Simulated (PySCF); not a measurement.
# C3H7NO2: the cost of one run

Programs: PySCF 2.14.0, with density-fitted response routines of our own. Each step states its level of theory. These are calculated values for one molecule in the gas phase, unless marked as measured. Atoms are numbered from 0 throughout.

### 1 Starting geometry

13 atoms, charge 0, multiplicity 1; geometry from: GFN2-xTB. The atoms were then displaced at random by about 0.01 Å, so the start is not that level's minimum.

Bonds of the start (Å): C0–C1 1.49, C1–C2 1.52, C2–N3 1.51, N3–O4 1.19, N3–O5 1.21, C0–H6 1.09, C0–H7 1.11, C0–H8 1.11, C1–H9 1.08, C1–H10 1.10, C2–H11 1.08, C2–H12 1.08.

### 2 Geometry optimisation at PBE0-D3(BJ)/def2-SVP

The job: settings as JSON, then the geometry in Å.

```
{"job": {"xc": "PBE0", "basis": "def2-SVP", "d3": "d3bj", "grid": 1, "shake": 0.01, "kind": "geom"}, "charge": 0, "multiplicity": 1}
C     -1.418140     0.436510     0.189920
C     -0.508480    -0.737150     0.052610
C      0.796780    -0.360090    -0.638470
N      1.638490     0.476900     0.289400
O      2.248220    -0.107970     1.124120
O      1.524770     1.677590     0.166270
H     -2.324920     0.175070     0.730710
H     -1.718740     0.830430    -0.801000
H     -0.962180     1.284570     0.739790
H     -0.986510    -1.515230    -0.527040
H     -0.288780    -1.152110     1.048300
H      0.635220     0.219990    -1.529860
H      1.370060    -1.245400    -0.855070
```

On the command line:

```sh
$ OMP_NUM_THREADS=1 python probes_run.py task.json out
```

One launch serves the whole session: the jobs run in the order shown.

Q: Estimate the wall time and peak memory of this first job on 1 thread of AMD EPYC 7R43, shared host.

About 2.2 min, with a peak of 0.52 GiB.
